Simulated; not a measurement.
Input file:

```yaml
crystal:
  periodic: [false, false, false]
  atoms:
    - {symbol: F, position_ang: [0.000000, 0.000000, 1.810100]}
    - {symbol: S, position_ang: [0.000000, 0.000000, 0.070000]}
    - {symbol: S, position_ang: [0.000000, 0.000000, -1.880100]}
basis:
  gaussian: {orbitals: "6-31G*"}
magnetization: {spin_polarized: false, initial_magnetization: 1}
correlation: {method: ccsd, electrons: valence}
scf: {lower_state_search: full}
```

```sh
$ dft run in.yaml --threads 1 --pin off --events-out ev --progress --plain --max-ram 2393MiB
```

Roughly how long does this take on 1 thread of Arm Neoverse V1, shared host, and how much host memory?

28 s wall and 0.2 GiB.

```
463 factors; integrals over basis functions are off by at most 8.6e-4 eV
mean field evaluation 1: about -24332.2639 eV, gradient 3.1e1 eV
mean field evaluation 2: about -24332.3364 eV, gradient 3.1e1 eV
mean field evaluation 4: about -24334.2950 eV, gradient 4.4e0 eV
mean field evaluation 8: about -24334.3636 eV, gradient 5.5e-1 eV
mean field evaluation 16: about -24334.3710 eV, gradient 1.5e-1 eV
mean field evaluation 32: about -24334.2375 eV, gradient 2.9e0 eV
mean field evaluation 64: about -24334.3548 eV, gradient 5.0e-2 eV
mean field evaluation 96: about -24334.3616 eV, gradient 1.6e-1 eV
mean field evaluation 128: about -24333.7225 eV, gradient 1.0e1 eV
mean field evaluation 160: about -24334.3713 eV, gradient 2.4e-1 eV
...
cycle   3  -13.08268412 eV  change    3.5e-3 eV  update   3.3e-3
cycle   4  -13.08680086 eV  change   -4.1e-3 eV  update   1.2e-3
cycle   5  -13.08935904 eV  change   -2.6e-3 eV  update   7.1e-4
cycle   6  -13.08968664 eV  change   -3.3e-4 eV  update   3.3e-4
cycle   7  -13.08930293 eV  change    3.8e-4 eV  update   2.1e-4
cycle   8  -13.08938950 eV  change   -8.7e-5 eV  update   9.4e-5
cycle   9  -13.08941082 eV  change   -2.1e-5 eV  update   5.3e-5
cycle  10  -13.08937499 eV  change    3.6e-5 eV  update   3.4e-5
cycle  11  -13.08940585 eV  change   -3.1e-5 eV  update   1.9e-5
cycle  12  -13.08939017 eV  change    1.6e-5 eV  update   1.2e-5
Total energy: -24347.46803261 eV, -894.7529468918 hartree
```
